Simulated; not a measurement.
Input file:

```yaml
crystal:
  periodic: [false, false, false]
  atoms:
    - {symbol: B, position_ang: [0.000000, -0.091982, 0.314337]}
    - {symbol: Al, position_ang: [0.000000, -0.033351, -1.805038]}
    - {symbol: H, position_ang: [0.000000, 0.125333, 1.490702]}
basis:
  gaussian: {orbitals: 6-31G, fitting: {mean_field: def2-universal-jkfit}}
magnetization: {spin_polarized: false, initial_magnetization: 3}
correlation: {method: ccsd, electrons: outside_noble_gas}
accuracy: high
output: {forces: true}
```

```sh
$ dft run in.yaml --threads 1 --pin off --events-out ev --progress --plain --max-ram 2393MiB
```

Output:

```
221 factors; integrals over basis functions are off by at most 4.5e-2 eV
mean field evaluation 1: about -7265.0382 eV, gradient 7.4e0 eV
mean field evaluation 2: about -7265.7487 eV, gradient 2.5e0 eV
mean field evaluation 4: about -7265.8926 eV, gradient 8.7e-1 eV
mean field evaluation 8: about -7265.9599 eV, gradient 1.1e-1 eV
mean field evaluation 16: about -7265.9644 eV, gradient 4.8e-3 eV
mean field evaluation 32: about -7265.9637 eV, gradient 3.8e-2 eV
mean field evaluation 64: about -7264.3672 eV, gradient 1.4e-1 eV
mean field evaluation 96: about -7261.1680 eV, gradient 2.0e0 eV
mean field evaluation 128: about -7264.3674 eV, gradient 2.5e-4 eV
mean field evaluation 160: about -7262.7331 eV, gradient 7.6e-1 eV
mean field -7265.96441046 eV, -267.0192670370 hartree, gradient 1.2e-8 eV, S^2 3.750000; 9 other end points of the search recorded, 0 dependent functions left out
...
determinant -7265.96441046 eV, -267.0192670370 hartree, with singles and doubles -7268.46982879 eV, -267.1113394621 hartree
determinant -7264.36740446 eV, -266.9605781490 hartree, with singles and doubles -7266.15914917 eV, -267.0264235524 hartree
determinant -7264.28309403 eV, -266.9574797976 hartree, with singles and doubles -7266.09597156 eV, -267.0241018181 hartree
determinant -7262.85959582 eV, -266.9051672032 hartree, with singles and doubles -7265.81451256 eV, -267.0137583905 hartree
determinant -7262.75170581 eV, -266.9012023186 hartree, with singles and doubles -7265.77743099 eV, -267.0123956679 hartree
6 core orbitals not correlated: weight in the atoms' cores, before any rotation towards them, 1.000 or more for the frozen orbitals, at most 0.000 for the correlated occupied ones
reference -7265.96441046 eV, -267.0192670370 hartree; 5, 2 occupied and 13, 16 virtual orbitals, 221 factors
second order -1.80864079 eV of doubles, -0.03511872 eV of singles
...
cycle  12  -2.50543738 eV  change   -2.7e-8 eV  update   5.4e-8
cycle  13  -2.50543740 eV  change   -2.0e-8 eV  update   3.0e-8
cycle  14  -2.50543730 eV  change    9.7e-8 eV  update   5.7e-8
cycle  15  -2.50543726 eV  change    3.5e-8 eV  update   2.7e-8
cycle  16  -2.50543727 eV  change   -2.3e-9 eV  update   1.1e-8
cycle  17  -2.50543727 eV  change   -5.8e-9 eV  update   5.4e-9
cycle  18  -2.50543728 eV  change   -3.7e-9 eV  update   2.3e-9
cycle  19  -2.50543728 eV  change   -1.1e-9 eV  update  9.5e-10
cycle  20  -2.50543728 eV  change   5.9e-11 eV  update  4.0e-10
the calculation of the forces begins
mean field evaluation 224: about -7265.9644 eV, gradient 1.2e-8 eV
Total energy: -7268.46984774 eV, -267.1113401587 hartree
Atom 0 at     0.000000    -0.091982     0.314337 Å, force    -0.000000     0.188776    -1.502597 eV/Å
Atom 1 at     0.000000    -0.033351    -1.805038 Å, force     0.000000    -0.095924     1.464951 eV/Å
Atom 2 at     0.000000     0.125333     1.490702 Å, force     0.000000    -0.092852     0.037646 eV/Å
Dipole moment:     0.000000     0.025249    -0.292319 e Å
```

Forces (eV/Å):
```
B    0.000  0.189 -1.503
Al   0.000 -0.096  1.465
H    0.000 -0.093  0.038
```

The T1 diagnostic is 0.059.

Ran on 1 thread of Arm Neoverse V1, shared host: 0.84 s wall, 0.05 GiB peak host memory.
